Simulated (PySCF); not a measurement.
Donors bound to In(F)3. Gas-phase values, no solvent. One relaxed conformer stands for each flexible species; it need not be the lowest. Strings in code marks are SMILES.

Calculation: PBE-D3(BJ)/def2-TZVP // PBE0-D4/def2-SVP (PySCF 2.14.0). All candidates: neutral, multiplicity 1. Excitations are Tamm–Dancoff values on a coarser integration grid. The basis has no diffuse functions, so Rydberg states are missing or too high.

- S1 excitation (TDA) = 5.47 eV
- HOMO = -8.06 eV
- T1 excitation (TDA) = 5.08 eV

Which member has these values?
A) `c1ccncc1`
B) [In(F)3(NH3)]
C) [In(F)3(N(CH3)3)]
D) [In(F)3(CH3CN)]

B, [In(F)3(NH3)]. The others give [In(F)3(CH3CN)]: 5.51 eV, -7.83 eV, 5.12 eV; `c1ccncc1`: 4.37 eV, -5.83 eV, 3.73 eV; [In(F)3(N(CH3)3)]: 5.11 eV, -7.45 eV, 4.60 eV
